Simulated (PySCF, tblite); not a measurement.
# C4H6: changes of charge, electronic excitations, EPR parameters, part 2 of 2

tblite 0.8.0 and PySCF 2.14.0. Atoms count from 0. Earlier steps stand in the parts before.

## Step 12: Single point (C₄H₆): wB97X-D3(BJ)/ma-def2-TZVP

Geometry: PBE0-D3(BJ)/def2-SVP, that of another charge or spin state.

The job: settings as JSON, then the geometry in Å.

```
{"job": {"kind": "sp", "xc": "wB97X", "basis": "ma-def2-TZVP", "d3": "d3bj", "grid": 2}, "charge": 0, "multiplicity": 1}
C      1.621008    -0.476853    -0.034561
C      0.322848    -0.091272    -0.014591
C     -1.104767    -0.447580     0.029607
C     -0.681857     0.984199    -0.021423
H      2.394608     0.111028     0.481793
H      1.933391    -1.387533    -0.567223
H     -1.468553    -0.883913     0.968681
H     -1.483156    -0.936208    -0.882647
H     -0.776184     1.556323    -0.953287
H     -0.708083     1.592205     0.897178
```

The log of the run:

```text
coarse grid: 8064 points
cycle   1  E = -156.0721714108  dE =  6.640e-01  |g| = 1.987e-01  |ddm| = 2.301e+00
cycle   2  E = -156.0841113708  dE = -1.194e-02  |g| = 9.096e-02  |ddm| = 4.032e-01
cycle   3  E = -156.0858463648  dE = -1.735e-03  |g| = 4.294e-02  |ddm| = 1.123e-01
cycle   4  E = -156.0863346919  dE = -4.883e-04  |g| = 1.237e-02  |ddm| = 5.662e-02
cycle   5  E = -156.0863740676  dE = -3.938e-05  |g| = 2.765e-03  |ddm| = 1.490e-02
cycle   6  E = -156.0863780123  dE = -3.945e-06  |g| = 1.132e-03  |ddm| = 7.929e-03
final grid: 77064 points
cycle   7  E = -156.0732649460  dE = -2.892e-05  |g| = 2.196e-03  |ddm| = 5.300e-02
cycle   8  E = -156.0732656461  dE = -7.000e-07  |g| = 1.613e-03  |ddm| = 4.963e-03
cycle   9  E = -156.0732662311  dE = -5.851e-07  |g| = 3.036e-04  |ddm| = 1.436e-03
cycle  10  E = -156.0732662541  dE = -2.291e-08  |g| = 1.739e-04  |ddm| = 5.047e-04
cycle  11  E = -156.0732662612  dE = -7.145e-09  |g| = 2.110e-05  |ddm| = 1.860e-04
converged SCF energy = -156.0732662612
```

Wall time 11 s (1 thread of Arm Neoverse N1, shared host); peak memory 0.61 GiB.

## Step 13: Single point (C₄H₆+ (doublet), [CH2][C+]1CC1): wB97X-D3(BJ)/ma-def2-TZVP

Geometry: PBE0-D3(BJ)/def2-SVP.

The job, as its differences from that of step 12:

```diff
@@ -1,2 +1,2 @@
-{"job": {"kind": "sp", "xc": "wB97X", "basis": "ma-def2-TZVP", "d3": "d3bj", "grid": 2}, "charge": 0, "multiplicity": 1}
+{"job": {"kind": "sp", "xc": "wB97X", "basis": "ma-def2-TZVP", "d3": "d3bj", "grid": 2}, "charge": 1, "multiplicity": 2}
 C      1.621008    -0.476853    -0.034561
```

The log of the run:

```text
final grid: 77064 points
cycle   1  E = -155.7390636037  dE = -2.871e-02  |g| = 1.883e-01  |ddm| = 5.100e-01
cycle   2  E = -155.7475045502  dE = -8.441e-03  |g| = 1.374e-01  |ddm| = 2.661e-01
cycle   3  E = -155.7567541757  dE = -9.250e-03  |g| = 1.305e-02  |ddm| = 1.128e-01
cycle   4  E = -155.7568814409  dE = -1.273e-04  |g| = 5.014e-03  |ddm| = 1.353e-02
cycle   5  E = -155.7569374519  dE = -5.601e-05  |g| = 2.078e-03  |ddm| = 1.393e-02
cycle   6  E = -155.7569491677  dE = -1.172e-05  |g| = 1.325e-03  |ddm| = 3.971e-03
cycle   7  E = -155.7569542203  dE = -5.053e-06  |g| = 5.220e-04  |ddm| = 3.351e-03
cycle   8  E = -155.7569555688  dE = -1.348e-06  |g| = 2.277e-04  |ddm| = 1.938e-03
cycle   9  E = -155.7569558898  dE = -3.210e-07  |g| = 1.042e-04  |ddm| = 9.682e-04
cycle  10  E = -155.7569559598  dE = -7.006e-08  |g| = 5.219e-05  |ddm| = 4.301e-04
cycle  11  E = -155.7569559784  dE = -1.856e-08  |g| = 1.751e-05  |ddm| = 2.647e-04
cycle  12  E = -155.7569559800  dE = -1.586e-09  |g| = 7.165e-06  |ddm| = 7.808e-05
converged SCF energy = -155.7569559800
```

Wall time 29 s (1 thread of Arm Neoverse N1, shared host); peak memory 0.66 GiB.

## Step 14: Single point (C₄H₆): wB97X-D3(BJ)/ma-def2-TZVP in dimethylsulfoxide

Geometry: PBE0-D3(BJ)/def2-SVP.

The job: settings as JSON, then the geometry in Å.

```
{"job": {"kind": "sp", "xc": "wB97X", "basis": "ma-def2-TZVP", "d3": "d3bj", "grid": 2, "solvent": "dimethylsulfoxide"}, "charge": 0, "multiplicity": 1}
C      1.614362    -0.478342    -0.033249
C      0.346347    -0.101119    -0.010573
C     -1.066903    -0.476816    -0.034208
C     -0.631499     0.984250     0.056001
H      2.424410     0.255513     0.012435
H      1.889509    -1.535140    -0.098559
H     -1.503711    -0.939196     0.858034
H     -1.503140    -0.825729    -0.976911
H     -0.774541     1.618687    -0.825900
H     -0.775109     1.505722     1.008968
```

The log of the run:

```text
final grid: 77064 points
cycle   1  E = -156.1041723352  dE = -2.149e-04  |g| = 8.657e-03  |ddm| = 1.624e-01
cycle   2  E = -156.1041993234  dE = -2.699e-05  |g| = 5.033e-03  |ddm| = 4.408e-02
cycle   3  E = -156.1042069506  dE = -7.627e-06  |g| = 1.245e-03  |ddm| = 8.816e-03
cycle   4  E = -156.1042084770  dE = -1.526e-06  |g| = 4.480e-04  |ddm| = 9.064e-03
cycle   5  E = -156.1042085646  dE = -8.757e-08  |g| = 1.073e-04  |ddm| = 9.102e-04
cycle   6  E = -156.1042085782  dE = -1.364e-08  |g| = 2.955e-05  |ddm| = 6.644e-04
cycle   7  E = -156.1042085789  dE = -7.331e-10  |g| = 9.128e-06  |ddm| = 1.269e-04
converged SCF energy = -156.1042085789
```

Wall time 11 s (1 thread of Arm Neoverse N1, shared host); peak memory 0.66 GiB.

## Step 15: Single point (C4H6+ (doublet), [CH2][C+]1CC1): wB97X-D3(BJ)/ma-def2-TZVP in dimethylsulfoxide

Geometry: PBE0-D3(BJ)/def2-SVP.

The job: settings as JSON, then the geometry in Å.

```
{"job": {"kind": "sp", "xc": "wB97X", "basis": "ma-def2-TZVP", "d3": "d3bj", "grid": 2, "solvent": "dimethylsulfoxide"}, "charge": 1, "multiplicity": 2}
C      1.621008    -0.476853    -0.034561
C      0.322848    -0.091272    -0.014591
C     -1.104767    -0.447580     0.029607
C     -0.681857     0.984199    -0.021423
H      2.394608     0.111028     0.481793
H      1.933391    -1.387533    -0.567223
H     -1.468553    -0.883913     0.968681
H     -1.483156    -0.936208    -0.882647
H     -0.776184     1.556323    -0.953287
H     -0.708083     1.592205     0.897178
```

The log of the run:

```text
final grid: 77064 points
cycle   1  E = -155.8514421989  dE = -3.527e-04  |g| = 8.167e-03  |ddm| = 1.741e-01
cycle   2  E = -155.8514770760  dE = -3.488e-05  |g| = 5.390e-03  |ddm| = 4.112e-02
cycle   3  E = -155.8514925506  dE = -1.547e-05  |g| = 1.143e-03  |ddm| = 7.439e-03
cycle   4  E = -155.8514953953  dE = -2.845e-06  |g| = 5.639e-04  |ddm| = 7.158e-03
cycle   5  E = -155.8514961897  dE = -7.945e-07  |g| = 3.117e-04  |ddm| = 1.406e-03
cycle   6  E = -155.8514967741  dE = -5.844e-07  |g| = 2.096e-04  |ddm| = 9.691e-04
cycle   7  E = -155.8514970266  dE = -2.525e-07  |g| = 8.713e-05  |ddm| = 8.516e-04
cycle   8  E = -155.8514970702  dE = -4.352e-08  |g| = 3.691e-05  |ddm| = 3.656e-04
cycle   9  E = -155.8514970769  dE = -6.707e-09  |g| = 1.329e-05  |ddm| = 1.716e-04
converged SCF energy = -155.8514970769
```

Run time: 21 s. Hardware: 1 thread of Arm Neoverse N1, shared host; peak memory 0.66 GiB.

## Step 16: Changes of charge: wB97X-D3(BJ)/ma-def2-TZVP

This step combines the energies above: geometries from PBE0-D3(BJ)/def2-SVP, zero-point and thermal terms from PBE0-D3(BJ)/def2-SVP.

The job: settings as JSON, then the geometry in Å.

```
{"job": {"kind": "rx", "dirs": [1], "geom": {"xc": "PBE0", "basis": "def2-SVP", "d3": "d3bj", "grid": 1}, "hess": 1, "level": {"xc": "wB97X", "basis": "ma-def2-TZVP", "d3": "d3bj", "solvents": ["dimethylsulfoxide"]}}, "charge": 0, "multiplicity": 1}
C      1.614362    -0.478342    -0.033249
C      0.346347    -0.101119    -0.010573
C     -1.066903    -0.476816    -0.034208
C     -0.631499     0.984250     0.056001
H      2.424410     0.255513     0.012435
H      1.889509    -1.535140    -0.098559
H     -1.503711    -0.939196     0.858034
H     -1.503140    -0.825729    -0.976911
H     -0.774541     1.618687    -0.825900
H     -0.775109     1.505722     1.008968
```

Output (the driver's rows laid out field by field):

```text
ionisation and electron attachment, wB97X-D3(BJ)/ma-def2-TZVP // PBE0-D3(BJ)/def2-SVP

row 1
  change                  oxidation
  charge                  1
  multiplicity            2
  vertical_ev             9.7146
  vertical_s2             0.752
  formula                 C4H6
  smiles                  [CH2][C+]1CC1
  kept                    yes
  pieces                  1
  point_group             C2
  adiabatic_electronic_ev 9.3657
  adiabatic_ev            9.2731
  free_energy_ev          9.2477
  s2                      0.762
  bonds_moved             2 3 1.527 1.494; 0 1 1.323 1.354; 1 2 1.463 1.472; 1 3 1.462 1.472
  spin_on                 0 C 0.484; 1 C 0.351
  charge_moved            0 C 0.232; 1 C 0.198; 4 H 0.094; 5 H 0.094
  vertical_back_ev        8.6072
  relaxation_parent_ev    0.7584
  relaxation_ion_ev       0.3489
  reorganisation_ev       1.1073
  solution                solvent dimethylsulfoxide, absolute_potential_v 6.7587, solvation_parent_kj -8.06, solvation_ion_kj -248.22
```

Run time: 9.6 min. Hardware: 1 thread of Arm Neoverse N1, shared host; peak memory 0.66 GiB.

Energy taken up on oxidation, or given off on reduction (eV; adiabatic with zero-point energy):

```tsv
change	product	vertical	adiabatic	free energy	reorganisation	⟨S²⟩
oxidation (multiplicity 2)	[CH2][C+]1CC1	9.71	9.27	9.25	1.11	0.76
```

On oxidation to multiplicity 2 charge changes most on C0 (+0.23 e), C1 (+0.20 e), H4 (+0.09 e); the spin sits on C0 (0.48), C1 (0.35); the bond C2–C3 goes from 1.527 to 1.494 Å; the absolute potential is 6.76 V in dimethylsulfoxide.

## Step 17: Electronic excitations: TDDFT PBE0/def2-SVPD

The job, as its differences from that of step 16:

```diff
@@ -1,2 +1,2 @@
-{"job": {"kind": "rx", "dirs": [1], "geom": {"xc": "PBE0", "basis": "def2-SVP", "d3": "d3bj", "grid": 1}, "hess": 1, "level": {"xc": "wB97X", "basis": "ma-def2-TZVP", "d3": "d3bj", "solvents": ["dimethylsulfoxide"]}}, "charge": 0, "multiplicity": 1}
+{"job": {"kind": "uv", "xc": "PBE0", "basis": "def2-SVPD", "nstates": 6, "ntriplets": 0}, "charge": 0, "multiplicity": 1}
 C      1.614362    -0.478342    -0.033249
```

Level: TDDFT PBE0/def2-SVPD, vertical, gas phase, core orbitals frozen in the response.

The log of the run:

```text
coarse grid: 8064 points
cycle   1  E = -155.6187798923  dE =  4.479e-01  |g| = 2.760e-01  |ddm| = 4.488e+00
cycle   2  E = -155.6204199387  dE = -1.640e-03  |g| = 2.764e-01  |ddm| = 9.807e-01
cycle   3  E = -155.6420197404  dE = -2.160e-02  |g| = 1.995e-02  |ddm| = 4.631e-01
cycle   4  E = -155.6420556912  dE = -3.595e-05  |g| = 1.601e-02  |ddm| = 7.229e-02
cycle   5  E = -155.6421129850  dE = -5.729e-05  |g| = 4.547e-03  |ddm| = 3.100e-02
cycle   6  E = -155.6421179884  dE = -5.003e-06  |g| = 1.345e-03  |ddm| = 7.681e-03
final grid: 77064 points
cycle   7  E = -155.6661668687  dE = -1.681e-05  |g| = 5.511e-03  |ddm| = 9.159e-02
cycle   8  E = -155.6661659348  dE =  9.339e-07  |g| = 5.863e-03  |ddm| = 1.939e-02
cycle   9  E = -155.6661756109  dE = -9.676e-06  |g| = 2.986e-04  |ddm| = 9.866e-03
cycle  10  E = -155.6661756293  dE = -1.841e-08  |g| = 1.203e-04  |ddm| = 8.481e-04
cycle  11  E = -155.6661756326  dE = -3.278e-09  |g| = 3.383e-05  |ddm| = 2.454e-04
cycle  12  E = -155.6661756329  dE = -2.618e-10  |g| = 1.398e-05  |ddm| = 6.292e-05
converged SCF energy = -155.6661756329

Static polarisability (au): isotropic 48.996, principal 37.068 46.059 63.861

Singlet excitations
state   eV       nm        f      main configurations
  1   6.6030    187.8   0.00000   H-1->L 0.99
  2   7.1798    172.7   0.43074   H->L 0.95
  3   7.1877    172.5   0.01088   H->L+1 0.77, H-2->L 0.20
  4   7.2427    171.2   0.00002   H-2->L 0.80, H->L+1 0.19
  5   7.8467    158.0   0.00000   H->L+2 0.97
  6   7.9268    156.4   0.03691   H->L+3 0.96
```

It took 13 s on 1 thread of Arm Neoverse N1, shared host; peak memory 0.53 GiB.

Frontier orbitals and where they lie:

```tsv
orbital	eV	atoms
HOMO−3	-10.37	C2 27 %, C3 27 %, H7 11 %
HOMO−2	-8.91	C3 35 %, C2 35 %, C1 12 %
HOMO−1	-8.33	C1 29 %, C2 19 %, C3 19 %
HOMO	-7.42	C0 40 %, C1 37 %, C3 5 %
LUMO	0.07	C0 29 %, C1 28 %, C3 7 %
LUMO+1	0.97	C3 19 %, C2 19 %, C0 15 %
LUMO+2	1.58	C3 18 %, C2 18 %, H9 13 %
```

With each of the 6 states as a Gaussian band of 0.4 eV half-width at 1/e, the curve within the window shown has maxima at 173 nm (ε 18,000) L/(mol cm). Beyond the last state computed it falls off for lack of states. The curve at chosen wavelengths:

```tsv
nm	ε (L/mol/cm)
151	871
153	1258
155	1656
158	2435
160	3398
162	5038
164	7479
166	10543
169	15142
171	17224
173	17927
175	17142
177	15134
180	10927
182	8073
184	5600
186	3663
188	2268
191	1005
193	551
195	289
197	146
199	71
202	23
204	10
206	4
```

Ground-state properties from the same run:

```tsv
property	computed
dipole moment (D)	0.45
polarisability (Å³)	7.26
HOMO–LUMO gap (eV)	7.49
−ε(HOMO) (eV)	7.42
```

## Step 18: EPR parameters (C4H6+ (doublet), [CH2][C+]1CC1): UKS B3LYP, pcH-1 on C H

The job: settings as JSON, then the geometry in Å.

```
{"job": {"kind": "epr", "basis": "pcH-1"}, "charge": 1, "multiplicity": 2}
C      1.621008    -0.476853    -0.034561
C      0.322848    -0.091272    -0.014591
C     -1.104767    -0.447580     0.029607
C     -0.681857     0.984199    -0.021423
H      2.394608     0.111028     0.481793
H      1.933391    -1.387533    -0.567223
H     -1.468553    -0.883913     0.968681
H     -1.483156    -0.936208    -0.882647
H     -0.776184     1.556323    -0.953287
H     -0.708083     1.592205     0.897178
```

Method: UKS B3LYP, pcH-1 on C H, non-relativistic, mean-field spin-orbit, GIAO.

The log of the run:

```text
UKS, coarse grid
  cycle   1  E = -155.61865471  |g| = 1.80e-01
  cycle   2  E = -155.61152088  |g| = 2.27e-01
  cycle   3  E = -155.63660335  |g| = 2.09e-02
  cycle   4  E = -155.63687163  |g| = 4.36e-03
  cycle   5  E = -155.63688800  |g| = 2.95e-03
  cycle   6  E = -155.63689325  |g| = 1.83e-03
  cycle   7  E = -155.63689520  |g| = 3.82e-04
UKS, final grid
  cycle   1  E = -155.63686298  |g| = 3.70e-04
  cycle   2  E = -155.63686294  |g| = 5.52e-04
  cycle   3  E = -155.63686309  |g| = 9.11e-05
  cycle   4  E = -155.63686310  |g| = 4.62e-05
  cycle   5  E = -155.63686311  |g| = 8.84e-06
E = -155.63686311 Eh   <S^2> = 0.7586 (exact 0.7500)
g shifts (ppm)      1          2          3
  rmc          -143       -143       -143
  gc             24         22          3
  oz_so          63        450       1249
  total         -56        330       1109
hyperfine (MHz)  atom isotope    a_iso     a_fc   dipolar eigenvalues
    0   13C      16.77      16.77    -43.36    -39.44     82.79
    1   13C       6.61       6.61    -54.29    -34.40     88.68
    2   13C       0.62       0.62    -10.27     -7.70     17.97
    3   13C       0.57       0.57    -10.23     -7.66     17.89
    4    1H      44.37      44.37    -18.69     -9.29     27.98
    5    1H      44.32      44.32    -18.69     -9.29     27.98
    6    1H     -10.16     -10.16     -5.57     -3.95      9.52
    7    1H      93.55      93.55     -7.19     -0.03      7.23
    8    1H     -10.20     -10.20     -5.56     -3.94      9.50
    9    1H      93.81      93.81     -7.17     -0.03      7.21
```

It took 27 s on 1 thread of Arm Neoverse N1, shared host; peak memory 0.51 GiB.

Principal g values 2.00226, 2.00265, 2.00343; g(iso) = 2.00278, against 2.00232 for a free electron.

Hyperfine couplings; where a row names several nuclei, a(iso) is their mean (it holds for fast rotation or exchange) and the dipolar term the largest among them:

```tsv
nuclei	isotope	a(iso) (MHz)	a(iso) (G, at g = 2.0023)	largest dipolar term (MHz)
H4, H5	1H	44.3	15.8	28.0
H6, H7, H8, H9	1H	41.7	14.9	9.5
C0	13C	16.8	6.0	82.8
C1	13C	6.6	2.4	88.7
C2, C3	13C	0.6	0.2	18.0
```

Mulliken spin populations:

```tsv
atom	value (e)
C0	0.47
C1	0.37
C2	0.04
C3	0.04
H4	0.01
H5	0.01
H6	-0.01
H7	0.04
H8	-0.01
H9	0.04
```

In first order the couplings over 0.8 MHz of 1H give 15 distinct lines over 91.2 G, if the averaged nuclei exchange fast.

## Step 19: Spectra of the species

The job: settings as JSON, then the geometry in Å.

```
{"job": {"kind": "rx", "dirs": [1], "geom": {"xc": "PBE0", "basis": "def2-SVP", "d3": "d3bj", "grid": 1}, "hess": 1, "level": {"xc": "wB97X", "basis": "ma-def2-TZVP", "d3": "d3bj", "solvents": ["dimethylsulfoxide"]}, "spectra": true}, "charge": 0, "multiplicity": 1}
C      1.614362    -0.478342    -0.033249
C      0.346347    -0.101119    -0.010573
C     -1.066903    -0.476816    -0.034208
C     -0.631499     0.984250     0.056001
H      2.424410     0.255513     0.012435
H      1.889509    -1.535140    -0.098559
H     -1.503711    -0.939196     0.858034
H     -1.503140    -0.825729    -0.976911
H     -0.774541     1.618687    -0.825900
H     -0.775109     1.505722     1.008968
```

The log of the run:

```text
uv C=C1CC1 +0: TDDFT PBE0/def2-SVPD, vertical, gas phase, core orbitals frozen in the response
epr [CH2][C+]1CC1 +1: UKS B3LYP, pcH-1 on C H, non-relativistic, mean-field spin-orbit, GIAO
```

Run time: 40 s. Hardware: 1 thread of Arm Neoverse N1, shared host; peak memory 0.51 GiB.

This step only lists the spectra that were run on the species above.

## Step 20: Outcome

The summary covers parts 1 to 2.

| quantity | value |
| --- | --- |
| strongest single infrared mode (GFN2-xTB) | 3081 cm⁻¹, 56 km/mol |
| zero-point energy (GFN2-xTB) | 52.7 kcal/mol |
| point group | C2v |
| rotational constants (main isotopes) | 19.63, 6.87, 5.46 GHz |
| surface potential, least and greatest | -0.73 V and 0.80 V |
| ionisation energy (wB97X-D3(BJ)/ma-def2-TZVP) | vertical 9.71 eV, adiabatic 9.27 eV |
| lowest singlet (PBE0/def2-SVPD) | 6.60 eV (188 nm), f = 0.000 |
| brightest single state of those computed | state 2, 7.18 eV, f = 0.431 |

All 24 modes are real, so the xTB geometry is a minimum. GFN2-xTB is a fitted tight-binding method: band positions and strengths are rough. Its intensities can rank the bands wrongly. The optimisation took 2 steps and gained 0.035 eV; among the close pairs (by a distance rule), C0–C1 changed most, from 1.307 to 1.323 Å (PBE0/def2-SVP). At wB97X-D3(BJ)/ma-def2-TZVP, relaxation with the zero-point term after oxidation moves the energy taken up from 9.71 eV (vertical) to 9.27 eV (adiabatic, with zero-point energy). The lowest singlet, at 6.60 eV, is HOMO−1→LUMO 0.99 and is dark; of the 6 states computed, the strongest absorption comes from state 2 at 7.18 eV.
